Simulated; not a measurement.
The input, for the program:

```yaml
crystal:
  periodic: [false, false, false]
  atoms:
    - {symbol: P, position_ang: [0.000000, -0.439635, 1.712071]}
    - {symbol: Si, position_ang: [0.000000, 0.841866, 0.028977]}
    - {symbol: P, position_ang: [0.000000, -0.342749, -1.826264]}
    - {symbol: H, position_ang: [0.000000, 0.584513, 2.701693]}
basis:
  gaussian: {orbitals: cc-pVDZ}
magnetization: {spin_polarized: true, initial_magnetization: 1}
correlation: {method: mp2, electrons: outside_noble_gas}
```

```sh
$ dft run in.yaml --threads 1 --pin off --events-out ev --progress --plain --max-ram 2393MiB
```

Output:

```
616 factors; integrals over basis functions are off by at most 9.6e-4 eV
mean field evaluation 1: about -26417.6207 eV, gradient 9.3e0 eV
mean field evaluation 2: about -26417.6509 eV, gradient 9.4e0 eV
mean field evaluation 4: about -26418.9882 eV, gradient 2.5e0 eV
mean field evaluation 8: about -26419.2868 eV, gradient 1.2e0 eV
mean field evaluation 16: about -26420.5365 eV, gradient 1.7e-4 eV
mean field evaluation 32: about -26419.6894 eV, gradient 1.2e-1 eV
mean field evaluation 64: about -26419.9344 eV, gradient 1.3e-1 eV
mean field evaluation 96: about -26419.8482 eV, gradient 2.3e0 eV
mean field evaluation 128: about -26419.9419 eV, gradient 5.6e-2 eV
mean field evaluation 160: about -26419.5478 eV, gradient 3.4e-5 eV
mean field evaluation 192: about -26418.4993 eV, gradient 7.0e0 eV
mean field evaluation 224: about -26419.5423 eV, gradient 1.5e0 eV
mean field -26420.53645277 eV, -970.9368061564 hartree, gradient 3.0e-6 eV, S^2 2.089244; 15 other end points of the search recorded, 0 dependent functions left out
15 core orbitals not correlated: weight in the atoms' cores, before any rotation towards them, 1.000 or more for the frozen orbitals, at most 0.000 for the correlated occupied ones
reference -26420.53645277 eV, -970.9368061564 hartree; 8, 7 occupied and 36, 37 virtual orbitals, 616 factors
second order -6.75059251 eV of doubles, -0.00000000 eV of singles
Total energy: -26427.28704528 eV, -971.1848858555 hartree
```

Ran on 1 thread of Arm Neoverse V2, shared host: 5.5 s wall, 0.15 GiB peak host memory.
